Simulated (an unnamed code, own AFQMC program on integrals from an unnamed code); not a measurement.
AFQMC on a folder of integrals that the unnamed code wrote.

```yaml
crystal:
  periodic: [false, false, false]
  atoms:
    - {symbol: C, position_ang: [1.178050, -0.440492, -2.063463]}
    - {symbol: N, position_ang: [0.087195, -0.198211, -1.191453]}
    - {symbol: Ta, position_ang: [-1.273917, 0.133812, -0.117539]}
    - {symbol: O, position_ang: [-2.305575, -1.464482, 0.024430]}
    - {symbol: Cl, position_ang: [-2.491423, 1.904985, -1.056102]}
    - {symbol: O, position_ang: [-0.574472, 0.590938, 1.578504]}
    - {symbol: C, position_ang: [0.553040, 0.783699, 2.373235]}
    - {symbol: H, position_ang: [1.141543, 0.228587, -2.941483]}
    - {symbol: H, position_ang: [2.147783, -0.274462, -1.561533]}
    - {symbol: H, position_ang: [1.173950, -1.479338, -2.439403]}
    - {symbol: H, position_ang: [-2.233782, -2.334706, -0.376086]}
    - {symbol: H, position_ang: [0.542592, 0.081910, 3.223866]}
    - {symbol: H, position_ang: [1.483629, 0.627761, 1.800862]}
    - {symbol: H, position_ang: [0.558485, 1.810598, 2.774765]}
basis:
  gaussian: {orbitals: def2-SVP}
magnetization: {spin_polarized: false}
correlation: {method: ccsd_t, electrons: outside_noble_gas, hamiltonian_folder: ham}
```

```sh
$ dft run in.yaml --threads 2 --pin off --events-out ev --progress --plain --max-ram 34560MiB --backend cuda --devices 0, --max-vram 37GiB
```

afqmc runs on the folder ham with

```
--method phaseless --trial cisd --walkers 600 --populations 10 --least-time 60 --time-step 0.005 --steps-per-block 50 --equilibration-blocks 40 --max-blocks 4000 --target-error 0.0004 --factor-cut 1e-05 --seed 5148 --release-times 0.24,0.48,0.8,1.2 --release-step 0.04 --release-every 5 --taylor-order 6
```

Times are imaginary, in 1/Eh. The walk had a cap of 329 s. With eight or more populations the least sampling time is a fifth of least-time, and the error comes from their spread. Core potentials past Kr, no spin–orbit coupling.

Log:

```
orbitals 141  electrons 22 22  factors 1225 of 1531
reference energy -799.70168371 Eh
CCSD correlation -1.15682649 Eh in 14 cycles, weight of the determinant in the CISD state 0.6944
energy of the start -800.858504 Eh
 block  time / (1/Eh)  mean weight  energy / Eh
     1     0.250  1.0021  -800.787922
     2     0.500  1.0007  -800.816891
     3     0.750  1.0010  -800.843035
     4     1.000  0.9994  -800.859054
     5     1.250  0.9994  -800.862746
    10     2.500  1.0018  -800.896780
    31     7.750  1.0002  -800.898200
    56    14.000  1.0006  -800.894940
    81    20.250  0.9995  -800.894117
   106    26.500  0.9972  -800.906495
   121    30.250  0.9997  -800.886540
   131    32.750  1.0005  -800.893048
   146    36.500  1.0008  -800.914076
   156    39.000  1.0008  -800.906748
   181    45.250  1.0008  -800.900147
   206    51.500  1.0002  -800.903411
   221    55.250  0.9988  -800.904208
error from the spread of 10 populations
released: time / (1/Eh)  energy / Eh  error  mean overlap
  0.24  -800.902314  0.001468  0.9987
  0.48  -800.904569  0.002319  0.9836
  0.80  -800.906381  0.002276  0.9640
  1.20  -800.902715  0.003848  0.9527
energy -800.901426 +/- 0.000981 Eh
(rows thinned)
```

The run passed its tests (sampling time, drift between the halves within three errors, error under three times the target), which doesn't prove that it has relaxed, ending at its cap on processor time.

Against this walk (error 26.7 meV) on the same determinant: CCSD(T) 49.1 meV higher (within the noise). The error is statistical and leaves out the bias of the constraint. None of these is a sure reference here. The released energies are too noisy to show the bias of the constraint.

Cautions: constraint bias not in the error; error above the target (26.7 against 10.9 meV); no spin-orbit coupling; outer-core shells of the metal frozen.

The walk took 5.5 min on 1 × NVIDIA H100 80GB HBM3 with 4 threads of AMD EPYC 7R13 Processor (Zen 3), with other jobs on the host (the card was shared). The log's last line is the phaseless energy.
